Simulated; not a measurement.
**Smallest direct gap on the k points sampled of 1T (CdI2-type) SnSe₂ at several levels of theory**

No measured value is used here.

```csv
level (code),value (eV)
LDA+SOC,0.83
BLYP,1.03
r²SCAN+SOC,1.47
PBE0,2.49
G0W0@r²SCAN,1.95
```

At these levels the smallest gap is indirect and lower: LDA+SOC 0.33, BLYP 0.51, r²SCAN+SOC 0.77, PBE0 1.81, G0W0@r²SCAN 1.24 eV. Computed values are for a static lattice. Levels without +SOC have no spin–orbit coupling; where heavier elements are present it shifts gaps, mostly down, and can invert bands.  G0W0@r²SCAN: filled d or f shells below the valence bands can shift G0W0 gaps through exchange with them, which wasn't tested here. G0W0@r²SCAN: the correction to the complete basis was taken at k points off the band edges. Values are at the measured cell (atoms relaxed with PBEsol). Cutoffs and k meshes differ between the levels. The program's density-functional and Hartree–Fock values are scalar-relativistic unless marked +SOC, with PAW data made under PBE.

The program is a code for electronic structure.
